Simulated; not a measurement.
For HgS (P3₂21, No. 154), PBE (plane waves, PAW) gives:

- lattice constant a: 4.464 Å
- c axis length: 9.761 Å
- cohesive energy: 1.77 eV/atom
- band gap at the measured cell: 1.41 eV

Problem. What does HSE06 (plane waves, PAW) give for the same quantities?

Solution. 
- lattice constant a: 4.406 Å (decreases by 1.3 %)
- lattice parameter c: 9.712 Å (shrinks by 0.5 %)
- cohesive energy: 1.77 eV/atom (is nearly the same)
- band gap at the measured cell: 2.26 eV (goes up by 0.85 eV)

Changes are worked out from the printed values.

Unless a cell is named, each level is at its own relaxed cell (PBE 28.08, HSE06 27.22 Å³/atom).

Levels without +SOC leave out spin–orbit coupling, which shifts energies and cells of such heavy elements.

Levels without +SOC have no spin–orbit coupling; where heavier elements are present it shifts gaps, mostly down, and can invert bands. Density-functional gaps are differences of (generalised) Kohn–Sham levels.

Caveats: both relaxed cells are over a tenth larger than the published one (23.55 Å³/atom). Cinnabar is built of chains held together partly by dispersion forces, which neither PBE nor HSE06 describes properly. The program's density-functional and Hartree–Fock values are scalar-relativistic unless marked +SOC, with PAW data made under PBE.
